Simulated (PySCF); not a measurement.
A side-by-side comparison of computed properties.

First species: CH3BH2, CH₅B.
Cartesian coordinates in Å at the PBE0-D3(BJ)/def2-SVP level; atoms count from 1:
```xyz
7
CH5B angstrom
B      0.890    0.066   -0.029
C     -0.653   -0.092   -0.093
H      1.607   -0.880    0.216
H      1.406    1.156   -0.149
H     -0.955    0.083    0.964
H     -1.018   -1.098   -0.347
H     -1.178    0.673   -0.684
```

Second species: Ga(NH2Me)Cl3, CH5Cl3GaN.
Geometry (PBE0-D3(BJ)/def2-SVP, Å), atoms numbered from 1 in this order:
```
atom  x, y, z in Å
Ga1   -0.1915   -0.4222   -1.5158
N2    -0.2227   -0.4401    0.5405
C3     0.3998    0.7367    1.1628
H4     0.2304   -1.3049    0.8433
H5    -1.2054   -0.5249    0.8100
H6     0.3420    0.6999    2.2599
H7     1.4501    0.7831    0.8463
H8    -0.1104    1.6351    0.7916
Cl9    1.9370   -0.3903   -1.9013
Cl10  -1.2799    1.4053   -1.9013
Cl11  -1.2515   -2.2633   -1.9052
```

Levels: CAM-B3LYP/def2-SVPD for HOMO energy, LUMO energy, HOMO–LUMO gap and static isotropic polarisability; TDDFT CAM-B3LYP/def2-SVPD for lowest singlet excitation; TDA CAM-B3LYP/def2-SVPD for lowest triplet excitation (Tamm–Dancoff). Geometries: PBE0-D3(BJ)/def2-SVP. Each structure is a single optimised conformer of the isolated species, non-relativistic unless stated; the electronic structure was computed with PySCF and density fitting.

Values for the first species:

* HOMO energy: -10.45 eV
* LUMO energy: -0.09 eV
* HOMO–LUMO gap: 10.36 eV
* Lowest singlet excitation: 5.83 eV
* Lowest triplet excitation (Tamm–Dancoff): 5.16 eV
* Static isotropic polarisability: 29.8 au

(1) Estimate the same properties for the second species, and the change in each.

## Answers

(1) 
```tsv
property	first	second	second less first
HOMO energy	-10.45 eV	-10.03 eV	+0.42 eV
LUMO energy	-0.09 eV	-0.13 eV	-0.04 eV
HOMO–LUMO gap	10.36 eV	9.90 eV	-0.46 eV
lowest singlet excitation	5.83 eV	6.79 eV	+0.96 eV
lowest triplet excitation (Tamm–Dancoff)	5.16 eV	6.45 eV	+1.29 eV
static isotropic polarisability	29.8 au	89.6 au	+59.8 au
```

On the first: No computed singlet falls in the visible range (750 to 380 nm, 1.65 to 3.26 eV); S1 lies 2.57 eV above its blue end. In wavenumbers S1 is 47100 cm⁻¹ (1 eV = 8065.54 cm⁻¹).

On the second: S1 lies 3.11 eV below the HOMO–LUMO gap; its leading configuration is HOMO→LUMO, weight 0.69. The principal polarisabilities are 83.6, 90.8 and 94.3 au; their mean is the isotropic value. Relativistic effects, spin–orbit coupling among them, are left out although an element past zinc is present.

Of two timed runs behind this (TDDFT CAM-B3LYP/def2-SVPD; inputs of 7 to 11 atoms), the shorter took 9.5 s of wall time and the longer 2.6 min, on one thread of Arm Neoverse V1 or Intel Xeon at 2.5 GHz. The hosts were shared, so the times are rough.
